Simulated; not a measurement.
α-phase Ga: elastic constant C44 by level of theory

No measured C44 is given for comparison. LDA and r²SCAN are at the measured cell, PBE and PBE-D3(BJ) at their own relaxed cells.

```csv
level (code),value (GPa),cell (Å³/atom)
LDA,[?],19.59
PBE,35.9,20.30
PBE-D3(BJ),39.7,19.38
r²SCAN,47.9,19.59
```

### Question
Some entries are withheld; supply them.

### Answer

- LDA, value (GPa): 40.5

PBE-D3(BJ): the dispersion coefficients are held fixed in the derivatives. LDA and r²SCAN values are at the measured cell, which leaves the crystal under tension (LDA: 3.4 to 4.0 GPa along the axes, r²SCAN: 0.8 to 1.6 GPa), so the differences between levels are partly those of cell and stress; PBE at the level's own relaxed cell; PBE-D3(BJ) at the level's own relaxed cell. Cutoffs differ between the levels. The program's density-functional and Hartree–Fock values are scalar-relativistic unless marked +SOC, with PAW data made under PBE.
